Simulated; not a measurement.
Input file:

```yaml
crystal:
  periodic: [false, false, false]
  atoms:
    - {symbol: F, position_ang: [0.000000, -0.164264, 2.265255]}
    - {symbol: C, position_ang: [0.000000, 0.407076, 1.113784]}
    - {symbol: Ga, position_ang: [0.000000, -0.025365, -0.809110]}
basis:
  gaussian: {orbitals: cc-pVDZ}
total_charge: 1
magnetization: {spin_polarized: true, initial_magnetization: 1}
hamiltonian: {xc: {name: B3LYP}}
```

```sh
$ dft run in.yaml --threads 1 --pin off --events-out ev --progress --plain --max-ram 2393MiB
```

Output:

```
584 factors; integrals over basis functions are off by at most 8.5e-4 eV
mean field evaluation 1: about -56094.6100 eV, gradient 6.3e1 eV
mean field evaluation 2: about -55758.8849 eV, gradient 2.1e2 eV
mean field evaluation 4: about -56112.4077 eV, gradient 4.2e1 eV
mean field evaluation 8: about -56120.5855 eV, gradient 2.7e-1 eV
mean field evaluation 16: about -56120.6370 eV, gradient 1.3e-2 eV
mean field evaluation 32: about -56120.4666 eV, gradient 2.5e0 eV
mean field -56120.63700237 eV, -2062.3953699030 hartree, gradient 6.2e-6 eV, S^2 0.778858; 3 other end points of the search recorded, 0 dependent functions left out
reference -56120.63717631 eV, -2062.3953762951 hartree; 23, 22 occupied and 32, 33 virtual orbitals, 584 factors
Total energy: -56120.63717631 eV, -2062.3953762951 hartree
```

Ran on 1 thread of Arm Neoverse V1, shared host: 4.2 s wall, 0.2 GiB peak host memory.
